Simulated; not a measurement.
# C2H3OS (charge -1): molecular dynamics

Purpose: to follow the molecule's vibrations and see whether its bonds hold. The start is relaxed first. Runs: 150 steps of 0.25 fs at constant energy, with velocities drawn for 300 K; 150 steps of 0.5 fs under a Langevin thermostat at 300 K. SMILES of the start: CC(=O)[S-].

All numbers below are computed with an electronic-structure code (RKS PBE0-D4/cc-pVDZ).

## 1. The structure to begin with

Bond lengths: C1–C2 1.536 Å, C2–O3 1.228 Å, C2–S4 1.690 Å, C1–H5 1.091 Å, C1–H6 1.091 Å, C1–H7 1.088 Å. Angles: C1–C2–O3 119.7°, C1–C2–S4 114.1°, O3–C2–S4 126.2°, C2–C1–H5 110.3°, C2–C1–H6 108.7°, C2–C1–H7 110.3°, H5–C1–H6 108.9°, H5–C1–H7 110.3°, H6–C1–H7 108.4°.

As a file:

```xyz
7

C     0.1699    0.6681   -0.0067
C    -0.0798   -0.8438    0.0927
O     0.6286   -1.5301    0.8249
S    -1.3740   -1.3924   -0.8457
H     1.1866    0.9052    0.3100
H    -0.5335    1.1818    0.6501
H     0.0022    1.0112   -1.0253
```

## 2. Preparing the start

The input, input.yaml:

```yaml
crystal:
  periodic: [false, false, false]
  atoms:
    - { symbol: C, position_ang: [0.1699, 0.66806, -0.00672] }
    - { symbol: C, position_ang: [-0.07978, -0.84381, 0.09271] }
    - { symbol: O, position_ang: [0.62857, -1.53008, 0.82494] }
    - { symbol: S, position_ang: [-1.37401, -1.39244, -0.84574] }
    - { symbol: H, position_ang: [1.18665, 0.90525, 0.31004] }
    - { symbol: H, position_ang: [-0.53354, 1.18179, 0.65011] }
    - { symbol: H, position_ang: [0.00221, 1.01124, -1.02535] }
total_charge: -1
basis:
  gaussian: { orbitals: cc-pVDZ }
hamiltonian:
  xc: pbe0
  dispersion: d4
relax:
  f_tol: 0.02
  max_steps: 40
scf:
  lower_state_search: "off"
```

On the command line:

```console
dft run input.yaml --threads 1 --pin off --max-ram 2048MiB --backend cpu --events-out ev --progress --plain --runs-dir out
```

What it wrote, shortened:

```text
Warning: RAYON_NUM_THREADS=1 ignored (pool sized by the plan → 1); use --threads N
[...]
Functional definition: PBE0
[...]
808 factors; integrals over basis functions are off by at most 3.6e-4 eV
[...]
mean field -14998.26108610 eV, -551.1759287276 hartree, gradient 3.6e-6 eV, S^2 0.000000; 0 other end points of the search recorded, 0 dependent functions left out
[...]
reference -14998.26110303 eV, -551.1759293499 hartree; 20, 20 occupied and 55, 55 virtual orbitals, 808 factors
relax step   1: F+E_penalty+E_count = -14998.38990650 eV  Δ(F+E_penalty+E_count) = +0.000e0 eV  max|allowed force component| = 1.190e0 eV/Å  Δτ_max = 0.0000 Å  (14 SCF iters, accepted)
[...]
relax step   3: F+E_penalty+E_count = -14998.41158946 eV  Δ(F+E_penalty+E_count) = +2.450e-2 eV  max|allowed force component| = 1.055e0 eV/Å  Δτ_max = 0.0623 Å  (20 SCF iters, rejected (line search))
[...]
relax step   5: F+E_penalty+E_count = -14998.44904865 eV  Δ(F+E_penalty+E_count) = -1.285e-3 eV  max|allowed force component| = 5.993e-2 eV/Å  Δτ_max = 0.0064 Å  (15 SCF iters, accepted)
[...]
relax step   7: F+E_penalty+E_count = -14998.44394801 eV  Δ(F+E_penalty+E_count) = +6.899e-3 eV  max|allowed force component| = 5.041e-1 eV/Å  Δτ_max = 0.1458 Å  (20 SCF iters, rejected (line search))
[...]
relax step   9: F+E_penalty+E_count = -14998.45194493 eV  Δ(F+E_penalty+E_count) = -2.434e-4 eV  max|allowed force component| = 8.730e-2 eV/Å  Δτ_max = 0.0430 Å  (21 SCF iters, accepted)
[...]
relax step  10: F+E_penalty+E_count = -14998.44928514 eV  Δ(F+E_penalty+E_count) = +2.660e-3 eV  max|allowed force component| = 3.752e-1 eV/Å  Δτ_max = 0.0356 Å  (21 SCF iters, rejected (line search))
[...]
relax step  11: F+E_penalty+E_count = -14998.45275443 eV  Δ(F+E_penalty+E_count) = -8.095e-4 eV  max|allowed force component| = 5.662e-3 eV/Å  Δτ_max = 0.0178 Å  (21 SCF iters, accepted)
Total energy: -14998.45277144 eV, -551.1829730341 hartree
Atom 0 at     0.173297     0.663347     0.004538 Å, force     0.000302     0.000540     0.000180 eV/Å
Atom 1 at    -0.071841    -0.853018     0.076887 Å, force     0.002897    -0.005662     0.002767 eV/Å
Atom 2 at     0.762443    -1.532232     0.676477 Å, force    -0.002767     0.002176    -0.003994 eV/Å
Atom 3 at    -1.524074    -1.394318    -0.708920 Å, force     0.000678     0.001961     0.002199 eV/Å
Atom 4 at     1.138458     0.914982     0.478126 Å, force    -0.003611     0.000760    -0.000666 eV/Å
Atom 5 at    -0.642616     1.199209     0.516201 Å, force     0.000394    -0.000283    -0.001925 eV/Å
Atom 6 at     0.164332     1.002039    -1.043320 Å, force     0.002107     0.000508     0.001439 eV/Å
Dipole moment:     0.265485     0.632107     0.069936 e Å
Checks for a lower state left out: stability, starts, cluster_reference, orbital_swaps, neighbouring_geometries, increment
```

It took 23 s on 1 thread of Arm Neoverse V1, shared host; peak memory 0.13 GiB.

Relaxation path:

```csv
step,energy from step 1 (eV),largest force component (eV/Å)
1,0.0000,1.1901
2,-0.0462,0.5561
3x,-0.0217,1.0546
4,-0.0579,0.1718
5,-0.0591,0.0599
6,-0.0609,0.0197
7x,-0.0540,0.5041
8,-0.0618,0.0977
9,-0.0620,0.0873
10x,-0.0594,0.3752
11,-0.0628,0.0057
```

Step 1 is the start. 3 steps were tried and not accepted (marked x).

After: Bond lengths: C1–C2 1.538 Å, C2–O3 1.232 Å, C2–S4 1.738 Å, C1–H5 1.104 Å, C1–H6 1.102 Å, C1–H7 1.101 Å. Angles: C1–C2–O3 117.3°, C1–C2–S4 114.8°, O3–C2–S4 127.9°, C2–C1–H5 110.1°, C2–C1–H6 109.9°, C2–C1–H7 110.3°, H5–C1–H6 109.7°, H5–C1–H7 110.2°, H6–C1–H7 106.6°.

## 3. Run 1

150 steps of 0.25 fs at constant energy, with velocities drawn for 300 K, from the relaxed start.

The input, input.yaml:

```yaml
crystal:
  periodic: [false, false, false]
  atoms:
    - { symbol: C, position_ang: [0.173297, 0.663347, 0.004538] }
    - { symbol: C, position_ang: [-0.071841, -0.853018, 0.076887] }
    - { symbol: O, position_ang: [0.762443, -1.532232, 0.676477] }
    - { symbol: S, position_ang: [-1.524074, -1.394318, -0.70892] }
    - { symbol: H, position_ang: [1.138458, 0.914982, 0.478126] }
    - { symbol: H, position_ang: [-0.642616, 1.199209, 0.516201] }
    - { symbol: H, position_ang: [0.164332, 1.002039, -1.04332] }
total_charge: -1
basis:
  gaussian: { orbitals: cc-pVDZ }
hamiltonian:
  xc: pbe0
  dispersion: d4
md:
  timestep: 0.25
  n_steps: 150
  ensemble: nve
  temperature: 300.0
  initial_velocities: maxwell_boltzmann
  seed: 333456
scf:
  lower_state_search: "off"
```

On the command line:

```console
dft run input.yaml --threads 1 --pin off --max-ram 2048MiB --backend cpu --events-out ev --progress --plain --runs-dir out
```

What it wrote, shortened:

```text
Warning: RAYON_NUM_THREADS=1 ignored (pool sized by the plan → 1); use --threads N
[...]
Functional definition: PBE0
[...]
807 factors; integrals over basis functions are off by at most 3.8e-4 eV
[...]
mean field -14998.32472763 eV, -551.1782675109 hartree, gradient 4.0e-6 eV, S^2 0.000000; 0 other end points of the search recorded, 0 dependent functions left out
[...]
reference -14998.32474485 eV, -551.1782681437 hartree; 20, 20 occupied and 55, 55 virtual orbitals, 807 factors
md step     0: t =     0.00 fs  T =   300.0 K  F+E_penalty+E_count = -14998.45275408 eV  E_kin = 0.193890 eV  conserved = -14998.25886409 eV  (14 SCF iters)
[...]
md step    19: t =     4.75 fs  T =   170.2 K  F+E_penalty+E_count = -14998.36874946 eV  E_kin = 0.110030 eV  conserved = -14998.25871904 eV  (15 SCF iters)
[...]
md step    38: t =     9.50 fs  T =   151.2 K  F+E_penalty+E_count = -14998.35640472 eV  E_kin = 0.097734 eV  conserved = -14998.25867047 eV  (15 SCF iters)
[...]
md step    57: t =    14.25 fs  T =   111.1 K  F+E_penalty+E_count = -14998.33030935 eV  E_kin = 0.071783 eV  conserved = -14998.25852663 eV  (15 SCF iters)
[...]
md step    74: t =    18.50 fs  T =   114.8 K  F+E_penalty+E_count = -14998.33270972 eV  E_kin = 0.074202 eV  conserved = -14998.25850804 eV  (15 SCF iters)
md step    75: t =    18.75 fs  T =   109.5 K  F+E_penalty+E_count = -14998.32928440 eV  E_kin = 0.070797 eV  conserved = -14998.25848765 eV  (15 SCF iters)
```

## 4. More of the same log: dynamics from the start

Output, continued, shortened:

```text
md step    76: t =    19.00 fs  T =   108.3 K  F+E_penalty+E_count = -14998.32847349 eV  E_kin = 0.069989 eV  conserved = -14998.25848448 eV  (15 SCF iters)
[...]
md step    94: t =    23.50 fs  T =    79.5 K  F+E_penalty+E_count = -14998.30991640 eV  E_kin = 0.051397 eV  conserved = -14998.25851987 eV  (15 SCF iters)
[...]
md step   112: t =    28.00 fs  T =   169.3 K  F+E_penalty+E_count = -14998.36815098 eV  E_kin = 0.109437 eV  conserved = -14998.25871402 eV  (15 SCF iters)
[...]
md step   130: t =    32.50 fs  T =   216.6 K  F+E_penalty+E_count = -14998.39880161 eV  E_kin = 0.140009 eV  conserved = -14998.25879256 eV  (15 SCF iters)
[...]
md step   148: t =    37.00 fs  T =   203.2 K  F+E_penalty+E_count = -14998.39011965 eV  E_kin = 0.131357 eV  conserved = -14998.25876314 eV  (15 SCF iters)
[...]
Total energy: -14998.40020250 eV, -551.1810411613 hartree
Atom 0 at     0.140955     0.664718    -0.004040 Å, force     0.565863     0.098182     0.122272 eV/Å
Atom 1 at    -0.037727    -0.851379     0.083826 Å, force    -1.811174    -0.116033    -0.688733 eV/Å
Atom 2 at     0.771140    -1.554234     0.665577 Å, force     0.709587     0.049566     0.291062 eV/Å
Atom 3 at    -1.527176    -1.384144    -0.700351 Å, force     0.363396    -0.005089     0.108878 eV/Å
Atom 4 at     0.974397     0.932302     0.669416 Å, force     0.017403     0.294413     0.005772 eV/Å
Atom 5 at    -0.779790     1.222772     0.240407 Å, force     0.131415    -0.245182     0.075656 eV/Å
Atom 6 at     0.405079     0.950906    -1.038818 Å, force     0.023510    -0.075858     0.085093 eV/Å
Dipole moment:     0.313083     0.651237     0.078438 e Å
Checks for a lower state left out: stability, starts, cluster_reference, orbital_swaps, neighbouring_geometries, increment
```

Run time: 4.5 min. Hardware: 1 thread of Arm Neoverse V1, shared host; peak memory 0.13 GiB.

## 5. The trajectory

The trajectory, every 6 steps (energies from step 0):

```csv
time (fs),T (K),potential energy change (meV/atom),total energy change (meV/atom)
0.0,300,0.0,0.00
1.5,224,7.1,0.03
3.0,142,14.7,0.05
4.5,165,12.5,0.03
6.0,161,12.8,0.02
7.5,90,19.5,0.05
9.0,116,17.0,0.04
10.5,206,8.7,0.00
12.0,168,12.2,0.02
13.5,99,18.6,0.06
15.0,148,14.0,0.03
16.5,196,9.6,0.01
18.0,135,15.3,0.04
19.5,118,16.9,0.05
21.0,180,11.1,0.01
22.5,142,14.6,0.02
24.0,62,22.0,0.06
25.5,107,17.9,0.04
27.0,181,11.0,0.01
28.5,151,13.8,0.03
30.0,140,14.8,0.05
31.5,212,8.2,0.01
33.0,197,9.5,0.02
34.5,119,16.7,0.05
36.0,147,14.2,0.04
37.5,219,7.5,0.01
```

time (fs), T (K) and a bar:
```
      0.0        300 ##############################
      1.8        204 ##################
      3.2        140 ##########
      5.0        174 ##############
      6.5        139 ##########
      8.2         83 ###
      9.8        169 #############
     11.5        195 #################
     13.0        112 ######
     14.8        135 #########
     16.2        196 #################
     18.0        135 #########
     19.5        118 #######
     21.2        183 ###############
     22.8        126 ########
     24.5         62 
     26.0        139 ##########
     27.8        177 ##############
     29.2        131 #########
     31.0        189 ################
     32.5        217 ####################
     34.2        128 ########
     35.8        134 #########
     37.5        219 ####################
```

## 6. Positions and forces

Positions (Å) and forces (eV/Å):

```xyz
7
time_fs=4.8 T=170 dE=0.0840
C     0.147    0.647   -0.003    0.150    0.947    0.393
C    -0.074   -0.846    0.079    0.687   -1.544    0.827
O     0.788   -1.542    0.687   -1.375    1.202   -0.998
S    -1.527   -1.386   -0.712    0.167   -0.098    0.110
H     1.101    0.884    0.483    0.316    0.072    0.189
H    -0.642    1.267    0.514    0.348   -0.626   -0.573
H     0.235    0.964   -1.056   -0.293    0.048    0.052
7
time_fs=9.5 T=151 dE=0.0963
C     0.128    0.643   -0.006    2.629   -0.117    0.168
C    -0.067   -0.863    0.093   -0.155   -0.579    0.141
O     0.796   -1.537    0.685   -0.787    0.542   -0.517
S    -1.529   -1.379   -0.714    0.223   -0.261    0.202
H     1.111    0.869    0.515   -0.680    0.022   -0.348
H    -0.628    1.255    0.436   -1.059    0.376    0.403
H     0.251    0.935   -1.060   -0.170    0.018   -0.049
7
time_fs=14.0 T=103 dE=0.1275
C     0.142    0.640   -0.006   -1.609    0.406    0.058
C    -0.062   -0.888    0.109   -1.451    1.370   -1.115
O     0.796   -1.526    0.677    0.722   -0.914    0.620
S    -1.529   -1.373   -0.714    0.155   -0.474    0.233
H     1.048    0.872    0.513    1.047    0.570    0.625
H    -0.740    1.261    0.400    1.113   -0.961   -0.426
H     0.232    0.911   -1.070    0.022    0.003    0.005
7
time_fs=18.8 T=110 dE=0.1235
C     0.146    0.641   -0.003    1.937   -0.763   -0.107
C    -0.078   -0.893    0.109    0.245    1.266   -0.500
O     0.802   -1.526    0.676   -0.048   -0.721    0.249
S    -1.528   -1.370   -0.713   -0.101   -0.497    0.148
H     1.086    0.958    0.573   -1.062   -0.242   -0.652
H    -0.729    1.139    0.318   -1.248    0.923    0.760
H     0.220    0.887   -1.078    0.277    0.034    0.102
7
time_fs=23.5 T=80 dE=0.1428
C     0.164    0.635   -0.002   -2.772    0.193   -0.356
C    -0.090   -0.877    0.100    1.931   -0.142    0.537
O     0.807   -1.534    0.677   -1.311    0.258   -0.552
S    -1.528   -1.371   -0.711   -0.170   -0.427    0.086
H     0.994    1.020    0.554    0.958    0.152    0.697
H    -0.824    1.118    0.329    1.277   -0.207   -0.355
H     0.257    0.874   -1.070    0.088    0.174   -0.058
7
time_fs=28.0 T=169 dE=0.0846
C     0.152    0.633   -0.004    0.909    0.693    0.008
C    -0.073   -0.862    0.099    0.994   -0.708    0.242
O     0.797   -1.539    0.673   -0.786    0.225   -0.325
S    -1.529   -1.374   -0.709    0.092   -0.201    0.172
H     0.998    1.071    0.607   -0.423   -0.692   -0.349
H    -0.765    1.103    0.307   -0.733    0.626    0.109
H     0.313    0.891   -1.067   -0.052    0.057    0.144
7
time_fs=32.8 T=208 dE=0.0593
C     0.146    0.641   -0.006   -0.255    1.016    0.374
C    -0.042   -0.857    0.099   -1.817    0.166   -1.060
O     0.778   -1.543    0.665    1.058   -0.653    0.708
S    -1.529   -1.379   -0.705    0.398   -0.069    0.228
H     0.967    1.015    0.627    0.233   -0.106    0.123
H    -0.788    1.182    0.287    0.426   -0.352   -0.237
H     0.363    0.922   -1.045   -0.043   -0.002   -0.137
7
time_fs=37.5 T=219 dE=0.0526
C     0.141    0.665   -0.004    0.566    0.098    0.122
C    -0.038   -0.851    0.084   -1.811   -0.116   -0.689
O     0.771   -1.554    0.666    0.710    0.050    0.291
S    -1.527   -1.384   -0.700    0.363   -0.005    0.109
H     0.974    0.932    0.669    0.017    0.294    0.006
H    -0.780    1.223    0.240    0.131   -0.245    0.076
H     0.405    0.951   -1.039    0.024   -0.076    0.085
```

Reading of run 1. The temperature starts at 300 K and averages 149 K in the second half, where it ranges from 60 to 222 K; a mean near half the start is what vibrations about a minimum give, since they share energy equally between motion and strain. The total energy strays from its start by at most 0.06 meV/atom, 0.4 % of the mean kinetic energy, which is good for a step of 0.25 fs. The bonding pattern survives the run.

(Continued in part 2 of 2.)
